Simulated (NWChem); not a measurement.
# F4S (sulfur tetrafluoride) at HF/6-31G(d) (spherical functions)

What is the vertical ionisation energy of F4S (sulfur tetrafluoride) at HF/6-31G* (spherical functions)? 

The results are computed with NWChem 7.3.0.

**1. The system as given**

F4S: 5 atoms, total charge 0, spin state singlet. As SMILES, `FS(F)(F)F`. Geometry: relaxed at PBE0-D4/def2-TZVP.

Bond lengths: F1–S2 1.553 Å, S2–F3 1.649 Å, S2–F4 1.649 Å, S2–F5 1.553 Å. Angles: F1–S2–F3 87.6°, F1–S2–F4 87.6°, F1–S2–F5 101.3°, F3–S2–F4 172.5°, F3–S2–F5 87.6°, F4–S2–F5 87.6°.

**2. A single-point energy at HF/6-31G(d) (spherical functions)**

The input, sp.xyz:

```xyz
5

F     -0.561200    -0.228000     1.172800
S      0.064000    -0.357400    -0.243000
F      1.536700    -0.462000     0.491400
F     -1.440100    -0.077300    -0.858200
F      0.400600     1.124600    -0.563100
```

The input, sp.nw:

```
start sp
memory total 2200 mb
charge 0

geometry noautosym nocenter noautoz
  load format xyz sp.xyz
end

basis spherical bse
  * library 6-31G*
end

scf
  thresh 1e-08
  maxiter 80
  print low
end

task scf energy
```

Command:

```bash
$ nwchem sp.nw > sp.out
```

Output, cut to the lines that bear on the results:

```text
[...]
  functions       =    74
[...]
  wavefunction    = RHF
[...]
         Total SCF energy =   -795.135878963443
      One-electron energy =  -1699.344590294414
      Two-electron energy =    605.489650753518
 Nuclear repulsion energy =    298.719060577453
        Time for solution =     12.6s
 Task  times  cpu:       13.0s     wall:       13.0s
[...]
```

Wall time 14 s (1 thread of Intel Xeon Platinum 8259CL at 2.50GHz (Skylake/Cascade Lake), shared host); peak memory 0.099 GiB.

**3. The doublet cation**

The input, f4s.nw:

```
start f4s
memory 2200 mb
charge 1

geometry units au noautosym nocenter noautoz
 F  -1.06051430 -0.43085756  2.21627080
 S   0.12094247 -0.67538812 -0.45920345
 F   2.90394214 -0.87305347  0.92861142
 F  -2.72139459 -0.14607583 -1.62176296
 F   0.75702429  2.12518600 -1.06410478
end

basis spherical bse
 * library 6-31G*
end

scf
 nopen 1
 uhf
 thresh 1e-08
 maxiter 80
 print low
end

task scf energy
```

Command:

```bash
$ nwchem f4s.nw > f4s.out
```

Output, cut to the lines that bear on the results:

```text
[...]
  functions       =    74
[...]
  wavefunction    = UHF
[...]
         Total SCF energy =   -794.694000253532
      One electron energy =  -1683.335121764951
      Two electron energy =    589.922082626431
 Nuclear repulsion energy =    298.719038884988
                       Sz =      0.5000
                 Sz(Sz+1) =      0.7500
                      S^2 =      0.8296
[...]
```

It took 25 s on 1 thread of Intel Xeon Platinum 8259CL at 2.50GHz (Skylake/Cascade Lake), shared host; peak memory 0.099 GiB.

**4. Results**

Level: HF/6-31G* (spherical functions).

| quantity | value |
| --- | --- |
| singlet F4S: total energy | -795.13588 Eh |
| doublet cation: total energy | -794.69400 Eh |
| doublet cation: ⟨S²⟩ | 0.830 |
| vertical ionisation energy (to the doublet cation) | 12.024 eV |

What this shows: Removing an electron at fixed nuclei costs 12.02 eV (1160 kJ/mol).
